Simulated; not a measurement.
`C[C@@H](F)[C@@H](C)F` → `CC(C)F` + `[CH]F`  (formal loss of a carbene)

Program: an electronic-structure code. Geometries: PBE0-D4/def2-TZVP. ΔE: electronic, gas phase. CCSD(T)/CBS is the MP2 limit (def2-TZVPP, def2-QZVPP) plus CCSD(T) − MP2 in def2-TZVPP, frozen cores. This one scheme is used for every species. Functionals use def2-TZVPP. One conformer a species, not always the lowest.

```json
{"species": "`C[C@@H](F)[C@@H](C)F`", "BLYP-D4 energy (Eh)": "-356.99232"}
{"species": "`CC(C)F`", "BLYP-D4 energy (Eh)": "-218.40236"}
{"species": "`[CH]F`", "BLYP-D4 energy (Eh)": "-138.45083"}
```

Problem. Work out ΔE.

Solution. ΔE = (-218.40236) + (-138.45083) − (-356.99232) = 0.13913 Eh = +365.3 kJ/mol. CCSD(T)/CBS gives +382.1 kJ/mol.

Largest T1 diagnostic among the species: 0.018.

From r2SCAN to r2SCAN0 (25 % exact exchange), in def2-TZVPP and without D4, ΔE moves by +4.8 kJ/mol. In def2-TZVPP, CCSD(T) changes the Hartree–Fock value by +41.5 kJ/mol (the triples alone add +3.0 kJ/mol) and MP2 changes it by +67.9 kJ/mol. The D4 term adds +11.7 kJ/mol with B3LYP and +6.4 kJ/mol with PBE0; it sums over pairs of atoms, weighted by their polarisabilities, and B3LYP, whose exchange is more repulsive, gets the larger term.

B3LYP here is the variant with VWN-RPA as its local correlation; programs differ in this.

Wall times of runs on species here (3 to 14 atoms): BLYP-D4/def2-TZVPP single point (3 runs), 0.61 to 2.3 s each; PBE0-D4/def2-TZVP vibrational analysis (3 runs), 5.5 s to 4 min each. They ran on 2 to 4 threads of AMD EPYC 7R32 (where recorded). Some hosts were shared, and the program was a development build.
